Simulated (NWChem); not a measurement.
# Excited singlets of acetic acid (C$_{2}$H$_{4}$O$_{2}$) by symmetry

```xyz
8

C      1.3480     0.3505     0.0000
C     -0.0703    -0.1359     0.0000
O     -0.9451     0.8829     0.0000
O     -0.4204    -1.2855     0.0000
H      2.0306    -0.5058     0.0000
H      1.5274     0.9785    -0.8848
H      1.5274     0.9785     0.8848
H     -1.8277     0.4815     0.0000
```
Charge 0, spin multiplicity 1.

The numbers come from NWChem runs, not from measurements. All single points use one geometry, from PBE0/def2-SVP, a minimum by its harmonic frequencies. It is one conformer; others weren't searched.

Basis set: def2-SVP. Symmetry labels belong to the abelian group Cs used in the runs, with the axes of the coordinates shown. Entries are the lowest vertical excitation energy of each symmetry in eV (for CIS and TDDFT among the lowest few roots); a state of one symmetry need not have the same character in every method. Symmetries that some method's roots don't reach, or where a double excitation leads the EOM-CCSD root, are left out.

The correlated methods keep 4 core orbitals frozen. B3LYP has NWChem's definition, with VWN1-RPA local correlation. Coupled-cluster values serve here as a point of comparison, not as the truth.

```tsv
method	a"	a'
CIS	6.89	10.21
TD-PBE	5.75	7.09
TD-B3LYP	5.90	7.87
TD-CAM-B3LYP	5.98	8.40
EOM-CCSD	[?]	[?]
```

Task: Some entries are withheld; supply them.

Result: 
- EOM-CCSD, a": 6.14
- EOM-CCSD, a': 8.81
